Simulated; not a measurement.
A nudged elastic band was laid between two geometries of C$_{3}$H$_{7}$NS (12 atoms, charge 0, multiplicity 1).

Method: RKS r2SCAN-D4/6-31G.

```yaml
movable_images: 9
climbing_image: yes
spring: 5.0 eV/Å²
optimiser: quadratic models (default)
start_path: IDPP
force_threshold: 0.05 eV/Å
iteration_limit: 42
end_points: relaxed
```

Image 0:

```xyz
12
Properties=species:S:1:pos:R:3
C -1.431 -0.316 0.453
N -0.444 0.762 0.516
C 0.803 0.728 -0.011
C 1.196 -0.544 -0.710
S 1.856 2.074 0.130
H -2.317 -0.005 1.011
H -1.729 -0.529 -0.582
H -1.043 -1.237 0.903
H -0.698 1.624 0.983
H 2.201 -0.440 -1.118
H 0.500 -0.779 -1.528
H 1.182 -1.395 -0.013
```

Image 10:

```xyz
12
Properties=species:S:1:pos:R:3
C -1.209 -0.543 0.777
N -0.207 0.520 0.860
C 0.790 0.743 -0.031
C 0.857 -0.197 -1.203
S 1.900 2.031 0.191
H -1.818 -0.449 -0.131
H -0.741 -1.534 0.783
H -1.866 -0.465 1.645
H -0.244 1.159 1.646
H 1.687 0.085 -1.849
H -0.075 -0.170 -1.785
H 1.003 -1.235 -0.868
```

(1) What changes between the two ends?

(2) Give the energies along the band, and the barrier.

(3) What is the geometry of the highest image?

(4) What are the harmonic wavenumbers there?

Results:

(1) No bond is made or broken. The dihedral H7–C1–N2–H9 goes from 116 to -120°.

(2) It converged. The highest image is number 5 of 0 to 10, 0.027 eV above the ends, which have the same energy within 2 meV. A vibrational analysis at the climbing image gives one clearly imaginary mode, 106i cm⁻¹: a first-order saddle point. Limits of this set-up: no polarisation functions.

```json
{"image": "0", "path coordinate (Å)": "0.00", "energy (eV)": "0.000", "dihedral H7–C1–N2–H9 (°)": "116"}
{"image": "1", "path coordinate (Å)": "0.37", "energy (eV)": "0.001", "dihedral H7–C1–N2–H9 (°)": "129"}
{"image": "2", "path coordinate (Å)": "0.73", "energy (eV)": "0.007", "dihedral H7–C1–N2–H9 (°)": "143"}
{"image": "3", "path coordinate (Å)": "1.10", "energy (eV)": "0.015", "dihedral H7–C1–N2–H9 (°)": "155"}
{"image": "4", "path coordinate (Å)": "1.46", "energy (eV)": "0.023", "dihedral H7–C1–N2–H9 (°)": "167"}
{"image": "5", "path coordinate (Å)": "1.83", "energy (eV)": "0.027", "dihedral H7–C1–N2–H9 (°)": "179"}
{"image": "6", "path coordinate (Å)": "2.18", "energy (eV)": "0.024", "dihedral H7–C1–N2–H9 (°)": "-169"}
{"image": "7", "path coordinate (Å)": "2.53", "energy (eV)": "0.017", "dihedral H7–C1–N2–H9 (°)": "-158"}
{"image": "8", "path coordinate (Å)": "2.88", "energy (eV)": "0.008", "dihedral H7–C1–N2–H9 (°)": "-146"}
{"image": "9", "path coordinate (Å)": "3.23", "energy (eV)": "0.002", "dihedral H7–C1–N2–H9 (°)": "-133"}
{"image": "10", "path coordinate (Å)": "3.58", "energy (eV)": "0.000", "dihedral H7–C1–N2–H9 (°)": "-120"}
```

(3) 
```xyz
12
Properties=species:S:1:pos:R:3:forces:R:3
C -1.330 -0.474 0.694 0.01 0.00 -0.01
N -0.288 0.547 0.799 0.01 -0.01 -0.01
C 0.806 0.704 0.015 -0.02 0.01 -0.01
C 0.999 -0.269 -1.117 0.01 -0.01 0.01
S 1.916 1.978 0.318 0.01 0.00 0.00
H -2.310 -0.006 0.544 0.00 0.00 0.00
H -1.127 -1.130 -0.153 0.00 0.00 0.01
H -1.365 -1.082 1.605 0.00 0.00 0.00
H -0.376 1.227 1.548 0.00 0.00 0.00
H 1.909 -0.011 -1.656 0.00 0.00 0.00
H 0.153 -0.239 -1.819 0.00 0.00 0.00
H 1.090 -1.300 -0.745 0.00 0.00 0.00
```

(4) 106i, 143, 207, 299, 386, 487, 496, 724, 764, 973, 1065, 1096, 1127, 1156, 1248, 1425, 1441, 1498, 1510, 1523, 1545, 1548, 1598, 3027, 3040, 3102, 3112, 3194, 3203, 3572 cm⁻¹.

Run time: 2 min on 1 thread of AMD EPYC 9R45 96-Core Processor (Zen 5) (shared host), peak memory 0.17 GiB.
